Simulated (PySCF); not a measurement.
B3LYP has the VWN-RPA correlation part, as in Gaussian. Delta-SCF ions had no search for a lower state. 

Cartesian coordinates (Å):
SMILES: c1ccccc1
```xyz
12

C     -1.1202     0.8186    -0.0042
C     -1.2691    -0.5607     0.0121
C     -0.1489    -1.3794     0.0164
C      1.1202    -0.8186     0.0042
C      1.2691     0.5607    -0.0121
C      0.1489     1.3794    -0.0164
H     -1.9955     1.4583    -0.0076
H     -2.2607    -0.9988     0.0216
H     -0.2652    -2.4572     0.0292
H      1.9955    -1.4583     0.0076
H      2.2607     0.9988    -0.0216
H      0.2652     2.4572    -0.0292
```
Charge 0, multiplicity 1.

Task: Give the vertical ionisation energy (Delta-SCF), hole reorganisation energy (four-point) and adiabatic ionisation energy (no zero-point term) at the level B3LYP-D3(BJ)/def2-TZVP // PBE0-D4/def2-TZVP in PySCF.

Result: 
- vertical ionisation energy (Delta-SCF) = 9.27 eV
- hole reorganisation energy (four-point) = 0.300 eV
- adiabatic ionisation energy (no zero-point term) = 9.11 eV
